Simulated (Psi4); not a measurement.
# AlH3Cl− (SMILES [H][Al-]([H])([H])[Cl]): SCS-OMP2/def2-SVPD (fitted SCF), part 2 of 2

Psi4 1.11. Earlier steps stand in the parts before.

## 3. The distorted shape

Contents of input.dat:

```
memory 1600 mb

molecule molecule1 {
  -1 1
  Al
  Cl 1 r2
  H 1 r3 2 a3
  H 1 r4 3 a4 2 d4
  H 1 r5 4 a5 3 d5

  r2 = 2.9346
  r3 = 1.608741
  a3 = 107.02099
  r4 = 1.607812
  a4 = 111.56814
  d4 = 116.91383
  r5 = 1.608548
  a5 = 111.75907
  d5 = -125.81606
  units angstrom
  symmetry c1
  no_reorient
  no_com
}

set basis def2-SVPD
set scf_type df
set mp2_type conv

e, wfn = energy('scs-omp2', return_wfn=True)
```

The run is started by

```bash
$ psi4 input.dat output.dat -n 1
```

output.dat:

```text
Psi4 1.11 release

   => Loading Basis Set <=

    Name: DEF2-SVPD
    Role: ORBITAL
    Keyword: BASIS

         ---------------------------------------------------------
                                   SCF
                              RHF Reference
                        1 Threads,   1525 MiB Core
         ---------------------------------------------------------

  ==> Geometry <==

    Molecular point group: c1
    Full point group: C1

    Geometry (in Angstrom), charge = -1, multiplicity = 1:

       Center              X                  Y                   Z               Mass
    ------------   -----------------  -----------------  -----------------  -----------------
         AL           0.000060199715    -0.000109344778    -1.557293864694    26.981538530000
         CL           0.000060199715    -0.000109344778     1.377306135306    34.968852682000
         H            0.000060199715     1.538164911088    -2.028207783391     1.007825032230
         H           -1.333223062718    -0.763383431294    -2.031454004638     1.007825032230
         H            1.329462423186    -0.768060122870    -2.037260529120     1.007825032230

  Running in c1 symmetry.

  Rotational constants: A =      2.36134  B =      0.11404  C =      0.11403 [cm^-1]
  Rotational constants: A =  70791.22917  B =   3418.82676  C =   3418.61512 [MHz]
  Nuclear repulsion =   60.495856249760138

  Charge       = -1
  Multiplicity = 1
  Electrons    = 34
  Nalpha       = 17
  Nbeta        = 17

  ==> Algorithm <==

  SCF Algorithm Type is DF.
  DIIS enabled.
  MOM disabled.
  Fractional occupation disabled.
  Guess Type is SAD.
  Energy threshold   = 1.00e-08
  Density threshold  = 1.00e-08
  Integral threshold = 1.00e-12

  ==> Primary Basis <==

  Basis Set: DEF2-SVPD
    Blend: DEF2-SVPD
    Number of shells: 33
    Number of basis functions: 75
    Number of Cartesian functions: 79
    Spherical Harmonics?: true
    Max angular momentum: 2

   => Loading Basis Set <=

    Name: (DEF2-SVPD AUX)
    Role: JKFIT
    Keyword: DF_BASIS_SCF

  ==> Integral Setup <==

  DFHelper Memory: AOs need 0.015 GiB; user supplied 1.118 GiB.
  SCF_SUBTYPE=INCORE selected. In-core MEM_DF algorithm will be used.
  Using in-core AOs.

  ==> MemDFJK: Density-Fitted J/K Matrices <==

    J tasked:                   Yes
    K tasked:                   Yes
    wK tasked:                   No
    Memory [MiB]:              1144
    Algorithm:                 Core
    Schwarz Cutoff:           1E-12
    Mask sparsity (%):       1.7778
    Fitting Condition:        1E-10

   => Auxiliary Basis Set <=

  Basis Set: (DEF2-SVPD AUX)
    Blend: DEF2-UNIVERSAL-JKFIT
    Number of shells: 94
    Number of basis functions: 310
    Number of Cartesian functions: 370
    Spherical Harmonics?: true
    Max angular momentum: 4

  Minimum eigenvalue in the overlap matrix is 2.1741784208E-03.
  Reciprocal condition number of the overlap matrix is 3.8264031138E-04.
    Using symmetric orthogonalization.

  ==> Pre-Iterations <==

  SCF Guess: Superposition of Atomic Densities via on-the-fly atomic UHF (no occupation information).

   -------------------------
    Irrep   Nso     Nmo
   -------------------------
     A         75      75
   -------------------------
    Total      75      75
   -------------------------

  ==> Iterations <==

                           Total Energy        Delta E     RMS |[F,P]|

   @DF-RHF iter SAD:  -701.99801760215712   -7.01998e+02   0.00000e+00
   @DF-RHF iter   1:  -702.98767082253244   -9.89653e-01   2.97826e-03 DIIS/ADIIS
   @DF-RHF iter   2:  -703.01861010561993   -3.09393e-02   1.27765e-03 DIIS/ADIIS
   @DF-RHF iter   3:  -703.02324986180452   -4.63976e-03   1.34445e-04 DIIS/ADIIS
   @DF-RHF iter   4:  -703.02344440069896   -1.94539e-04   2.65807e-05 DIIS
   @DF-RHF iter   5:  -703.02345290583798   -8.50514e-06   6.23411e-06 DIIS
   @DF-RHF iter   6:  -703.02345325218835   -3.46350e-07   1.90401e-06 DIIS
   @DF-RHF iter   7:  -703.02345329210993   -3.99216e-08   3.95699e-07 DIIS
   @DF-RHF iter   8:  -703.02345329428033   -2.17040e-09   1.03544e-07 DIIS
   @DF-RHF iter   9:  -703.02345329444813   -1.67802e-10   1.59788e-08 DIIS
   @DF-RHF iter  10:  -703.02345329445086   -2.72848e-12   2.68936e-09 DIIS
  Energy and wave function converged.

  ==> Post-Iterations <==

    Orbital Energies [Eh]
    ---------------------

    Doubly Occupied:

       1A   -104.551707     2A    -58.299607     3A    -10.309166
       4A     -7.783086     5A     -7.782354     6A     -7.782353
       7A     -4.725972     8A     -3.044531     9A     -3.043130
      10A     -3.043125    11A     -0.807996    12A     -0.397801
      13A     -0.258754    14A     -0.258433    15A     -0.234571
      16A     -0.220214    17A     -0.220175

    Virtual:

      18A      0.178389    19A      0.227721    20A      0.268317
      21A      0.268605    22A      0.270817    23A      0.301849
      24A      0.301864    25A      0.325402    26A      0.325517
      27A      0.332086    28A      0.373960    29A      0.374728
      30A      0.374869    31A      0.427076    32A      0.442862
      33A      0.456020    34A      0.456194    35A      0.523968
      36A      0.524301    37A      0.528174    38A      0.547483
      39A      0.547597    40A      0.581636    41A      0.582060
      42A      0.582771    43A      0.636322    44A      0.670649
      45A      0.671057    46A      0.728979    47A      0.843387
      48A      0.843542    49A      0.847993    50A      0.991777
      51A      0.991864    52A      1.009687    53A      1.013726
      54A      1.013859    55A      1.183836    56A      1.284836
      57A      1.369677    58A      1.370141    59A      1.467447
      60A      1.467472    61A      1.505292    62A      1.505345
      63A      1.515561    64A      1.515859    65A      1.529650
      66A      1.720154    67A      2.069248    68A      2.144382
      69A      2.144791    70A      2.192979    71A      2.247229
      72A      2.247669    73A      2.387670    74A      2.628434
      75A      2.629015

    Final Occupation by Irrep:
              A
    DOCC [    17 ]
    NA   [    17 ]
    NB   [    17 ]

  @DF-RHF Final Energy:  -703.02345329445086

   => Energetics <=

    Nuclear Repulsion Energy =             60.4958562497601378
    One-Electron Energy =               -1101.5126694632956514
    Two-Electron Energy =                 337.9933599190845825
    Total Energy =                       -703.0234532944508601

Computation Completed

Properties will be evaluated at   0.000000,   0.000000,   0.000000 [a0]

Properties computed using the SCF density matrix

 Multipole Moments:

 ------------------------------------------------------------------------------------
     Multipole            Electronic (a.u.)      Nuclear  (a.u.)        Total (a.u.)
 ------------------------------------------------------------------------------------

 L = 1.  Multiply by 2.5417464519 to convert [e a0] to [Debye]
 Dipole X            :          0.0059162           -0.0035800            0.0023362
 Dipole Y            :         -0.0114301            0.0065026           -0.0049275
 Dipole Z            :          5.3968017           -5.5322455           -0.1354439
 Magnitude           :                                                    0.1355536

 ------------------------------------------------------------------------------------

	total time  =          0 seconds =       0.00 minutes
 MINTS: Wrapper to libmints.

   Calculation information:
      Number of threads:                 1
      Number of atoms:                   5
      Number of AO shells:              33
      Number of SO shells:              33
      Number of primitives:             59
      Number of atomic orbitals:        79
      Number of basis functions:        75

      Number of irreps:                  1
      Integral cutoff                 1.00e-12
      Number of functions per irrep: [  75 ]

 OEINTS: Overlap, kinetic, potential, dipole, and quadrupole integrals
         stored in file 35.

      Computing two-electron integrals...done
      Computed 2840268 non-zero two-electron integrals.
        Stored in file 33.

  Module OCC Options:
  ----------------------------------------------------------------------------
  ACTIVE                        => (empty)
  BASIS_RELATIVISTIC            => (empty)
  BENCH                         => (empty)
  CACHELEVEL                    => (empty)
  CCL_ENERGY                    => (empty)
  CC_MAXITER                    => (empty)
  CC_TYPE                       => (empty)
  CEPA_OS_SCALE                 => (empty)
  CEPA_SOS_SCALE                => (empty)
  CEPA_SS_SCALE                 => (empty)
  CEPA_TYPE                     => (empty)
  CI_TYPE                       => (empty)
  CUBEPROP_BASIS_FUNCTIONS      => (empty)
  CUBEPROP_FILEPATH             => (empty)
  CUBEPROP_ISOCONTOUR_THRESHOLD => (empty)
  CUBEPROP_ORBITALS             => (empty)
  CUBEPROP_TASKS                => (empty)
  CUBIC_BASIS_TOLERANCE         => (empty)
  CUBIC_BLOCK_MAX_POINTS        => (empty)
  CUBIC_GRID_OVERAGE            => (empty)
  CUBIC_GRID_SPACING            => (empty)
  CUTOFF                        => (empty)
  DDX                           => (empty)
  DEBUG                         => (empty)
  DERTYPE                       => (empty)
  DF_BASIS_CC                   => (empty)
  DIE_IF_NOT_CONVERGED          => (empty)
  DIIS_MAX_VECS                 => (empty)
  DIIS_MIN_VECS                 => (empty)
  DKH_ORDER                     => (empty)
  DOCC                          => (empty)
  DO_DIIS                       => (empty)
  DO_LEVEL_SHIFT                => (empty)
  DO_SCS                        => (empty)
  DO_SOS                        => (empty)
  E3_SCALE                      => (empty)
  EA_POLES                      => (empty)
  EKT_EA                        => (empty)
  EKT_IP                        => (empty)
  EP_EA_POLES                   => (empty)
  EP_IP_POLES                   => (empty)
  EP_MAXITER                    => (empty)
  EXTERNAL_POTENTIAL_SYMMETRY   => (empty)
  E_CONVERGENCE                 => 1e-06           !
  FREEZE_CORE                   => (empty)
  FREEZE_CORE_POLICY            => (empty)
  FROZEN_DOCC                   => (empty)
  FROZEN_UOCC                   => (empty)
  INTEGRAL_PACKAGE              => (empty)
  IP_POLES                      => (empty)
  LEVEL_SHIFT                   => (empty)
  LITERAL_CFOUR                 => (empty)
  LS_THC_BASIS_TOLERANCE        => (empty)
  LS_THC_DF                     => (empty)
  LS_THC_PRUNING_SCHEME         => (empty)
  LS_THC_RADIAL_POINTS          => (empty)
  LS_THC_SPHERICAL_POINTS       => (empty)
  LS_THC_S_EPSILON              => (empty)
  LS_THC_WEIGHTS_TOLERANCE      => (empty)
  MAT_NUM_COLUMN_PRINT          => (empty)
  MAX_MOGRAD_CONVERGENCE        => (empty)
  MAX_RADIAL_MOMENT             => (empty)
  MBIS_D_CONVERGENCE            => (empty)
  MBIS_MAXITER                  => (empty)
  MBIS_PRUNING_SCHEME           => (empty)
  MBIS_RADIAL_POINTS            => (empty)
  MBIS_SPHERICAL_POINTS         => (empty)
  MOGRAD_DAMPING                => (empty)
  MOLDEN_WITH_VIRTUAL           => (empty)
  MO_MAXITER                    => (empty)
  MO_READ                       => (empty)
  MO_STEP_MAX                   => (empty)
  MO_WRITE                      => (empty)
  MP2_OS_SCALE                  => (empty)
  MP2_SOS_SCALE                 => (empty)
  MP2_SOS_SCALE2                => (empty)
  MP2_SS_SCALE                  => (empty)
  MP2_TYPE                      => CONV            !
  MP_TYPE                       => (empty)
  NAT_ORBS                      => (empty)
  NUM_FROZEN_DOCC               => (empty)
  NUM_FROZEN_UOCC               => (empty)
  NUM_GPUS                      => (empty)
  OCC_ORBS_PRINT                => (empty)
  OEPROP                        => (empty)
  OPT_METHOD                    => (empty)
  ORBITAL_OPTIMIZER_PACKAGE     => (empty)
  ORB_OPT                       => TRUE            !
  ORB_RESP_SOLVER               => (empty)
  ORTH_TYPE                     => (empty)
  OS_SCALE                      => (empty)
  PARENT_SYMMETRY               => (empty)
  PCG_BETA_TYPE                 => (empty)
  PCG_CONVERGENCE               => (empty)
  PCG_MAXITER                   => (empty)
  PCM                           => (empty)
  PE                            => (empty)
  PRINT                         => (empty)
  PRINT_NOONS                   => (empty)
  PROPERTIES                    => (empty)
  PROPERTIES_ORIGIN             => (empty)
  PUREAM                        => (empty)
  QC_MODULE                     => (empty)
  RAS1                          => (empty)
  RAS2                          => (empty)
  RAS3                          => (empty)
  RAS4                          => (empty)
  RELATIVISTIC                  => (empty)
  RELAXED                       => (empty)
  REMP_A                        => (empty)
  RESTRICTED_DOCC               => (empty)
  RESTRICTED_UOCC               => (empty)
  RMS_MOGRAD_CONVERGENCE        => (empty)
  R_CONVERGENCE                 => (empty)
  SCF_TYPE                      => DF              !
  SCREENING                     => (empty)
  SCS_TYPE                      => (empty)
  SOCC                          => (empty)
  SOS_TYPE                      => (empty)
  SPIN_SCALE_TYPE               => SCS             !
  SS_SCALE                      => (empty)
  SYMMETRIZE                    => (empty)
  TPDM_ABCD_TYPE                => (empty)
  WFN                           => (empty)
  WFN_TYPE                      => OMP2            !
  WRITER_FILE_LABEL             => (empty)
  ZORA_BASIS_TOLERANCE          => (empty)
  ZORA_NR_DEBUG                 => (empty)
  ZORA_PRUNING_SCHEME           => (empty)
  ZORA_RADIAL_POINTS            => (empty)
  ZORA_SPHERICAL_POINTS         => (empty)

 ==============================================================================
 ==============================================================================
 ==============================================================================

                             OMP2 (OO-MP2)

 ==============================================================================
 ==============================================================================
 ==============================================================================

	For this energy convergence, default RMS orbital gradient is:     3.16e-07
	For this energy convergence, default MAX orbital gradient is:     2.00e-06
	MO spaces per irreps...

	IRREP   FC    OCC   VIR  FV
	==============================
	   A     0    17    58    0
	==============================

	Memory is   1600 MB
	Cost of iabc is     24 MB
	Cost of abcd is     80 MB
	Switching to the incore algorithm for iabc..
	Switching to the incore algorithm for abcd..

	Computing MP2 energy using SCF MOs (Canonical MP2)...
	==============================================================================
	Nuclear Repulsion Energy (a.u.)    :    60.49585624976014
	SCF Energy (a.u.)                  :  -703.02345329445086
	REF Energy (a.u.)                  :  -703.02343784135064
	Alpha-Alpha Contribution (a.u.)    :    -0.02765763402953
	Alpha-Beta Contribution (a.u.)     :    -0.20777050938897
	Beta-Beta Contribution (a.u.)      :    -0.02765763402953
	Scaled_SS Correlation Energy (a.u.):    -0.01843842268636
	Scaled_OS Correlation Energy (a.u.):    -0.24932461126677
	SCS-MP2 Total Energy (a.u.)        :  -703.29120087530373
	SOS-MP2 Total Energy (a.u.)        :  -703.29353950355630
	SCSN-MP2 Total Energy (a.u.)       :  -703.12079271313451
	SCS-MP2-VDW Total Energy (a.u.)    :  -703.31704172739808
	SOS-PI-MP2 Total Energy (a.u.)     :  -703.31431655449524
	MP2 Correlation Energy (a.u.)      :    -0.26308577744804
	MP2 Total Energy (a.u.)            :  -703.28652361879870
	==============================================================================

	Number of independent-pairs: 986

 ==============================================================================
 ================ Performing OMP2 iterations... ===============================
 ==============================================================================
	            Minimizing MP2-L Functional
	            ---------------------------
 Iter       E_total           DE           RMS MO Grad      MAX MO Grad      RMS T2
 ----    ---------------    ----------     -----------      -----------     ----------
   1     -703.2881276436     -1.60e-03       4.64e-04         6.52e-03        7.50e-06
   2     -703.2883604690     -2.33e-04       2.22e-04         2.57e-03        1.32e-06
   3     -703.2883972204     -3.68e-05       1.15e-04         1.54e-03        1.51e-06
   4     -703.2883244549      7.28e-05       1.43e-05         1.64e-04        2.46e-07
   5     -703.2884311885     -1.07e-04       1.58e-05         2.86e-04        6.37e-08
   6     -703.2884020743      2.91e-05       4.60e-06         5.24e-05        3.78e-08
   7     -703.2884258157     -2.37e-05       3.21e-06         7.41e-05        1.01e-08
   8     -703.2884203999      5.42e-06       5.77e-07         6.41e-06        1.00e-08
   9     -703.2884221998     -1.80e-06       2.03e-07         2.30e-06        1.57e-09
  10     -703.2884225759     -3.76e-07       1.37e-07         3.02e-06        3.91e-10
  11     -703.2884223539      2.22e-07       2.20e-08         3.01e-07        2.27e-10

 ==============================================================================
 ======================== OMP2 ITERATIONS ARE CONVERGED =======================
 ==============================================================================

	Computing MP2 energy using optimized MOs...
	==============================================================================
	Nuclear Repulsion Energy (a.u.)    :    60.49585624976014
	SCF Energy (a.u.)                  :  -703.02345329445086
	REF Energy (a.u.)                  :  -703.02138587519778
	Alpha-Alpha Contribution (a.u.)    :    -0.02828827283091
	Alpha-Beta Contribution (a.u.)     :    -0.21045999324016
	Beta-Beta Contribution (a.u.)      :    -0.02828827283091
	Scaled_SS Correlation Energy (a.u.):    -0.01885884855394
	Scaled_OS Correlation Energy (a.u.):    -0.25255199188820
	SCS-MP2 Total Energy (a.u.)        :  -703.29279671563995
	SOS-MP2 Total Energy (a.u.)        :  -703.27393786708603
	SCSN-MP2 Total Energy (a.u.)       :  -703.12096059556268
	SCS-MP2-VDW Total Energy (a.u.)    :  -703.31906293937607
	SOS-PI-MP2 Total Energy (a.u.)     :  -703.31602986573398
	MP2 Correlation Energy (a.u.)      :    -0.26703653890199
	MP2 Total Energy (a.u.)            :  -703.28842241409973
	==============================================================================

	==============================================================================
	================ OMP2 FINAL RESULTS ==========================================
	==============================================================================
	Nuclear Repulsion Energy (a.u.)    :    60.49585624976014
	SCF Energy (a.u.)                  :  -703.02345329445086
	REF Energy (a.u.)                  :  -703.02138587519778
	SCS-OMP2 Total Energy (a.u.)       :  -703.29279671563995
	SOS-OMP2 Total Energy (a.u.)       :  -703.27393786708603
	OMP2 Correlation Energy (a.u.)     :    -0.26496905940553
	Eomp2 - Eref (a.u.)                :    -0.26703647865861
	OMP2 Total Energy (a.u.)           :  -703.28842235385639
	==============================================================================

	total time  =          7 seconds =       0.12 minutes

    Psi4 run time: 0:00:07.84
```

Run time: 8.7 s. Hardware: 1 thread of AMD EPYC 9B45 (Zen 5), shared host; peak memory 0.34 GiB.

## 4. Outcome

This closing draws on all 2 parts.

At SCS-OMP2/def2-SVPD (fitted SCF):

| quantity | value |
| --- | --- |
| first shape: total energy | -703.31383 Eh |
| first shape: HOMO energy (Hartree–Fock orbitals) | -5.53 eV |
| first shape: LUMO energy (Hartree–Fock orbitals) | 5.25 eV |
| first shape: HOMO–LUMO gap (to an unbound level, set by the basis) | 10.78 eV |
| first shape: correlation energy | -271.1 mEh |
| distorted shape: total energy | -703.29280 Eh |
| distorted shape: HOMO energy (Hartree–Fock orbitals) | -5.99 eV |
| distorted shape: LUMO energy (Hartree–Fock orbitals) | 4.85 eV |
| distorted shape: HOMO–LUMO gap (to an unbound level, set by the basis) | 10.85 eV |
| distorted shape: correlation energy | -269.3 mEh |
| energy change with the Al1–Cl2 bond stretched from 2.096 to 2.935 Å | 0.572 eV |

**Reading.** With the Al1–Cl2 bond stretched from 2.096 to 2.935 Å the energy rises by 0.57 eV (13.2 kcal/mol). The first shape isn't relaxed at this level, so the change isn't measured from a minimum.
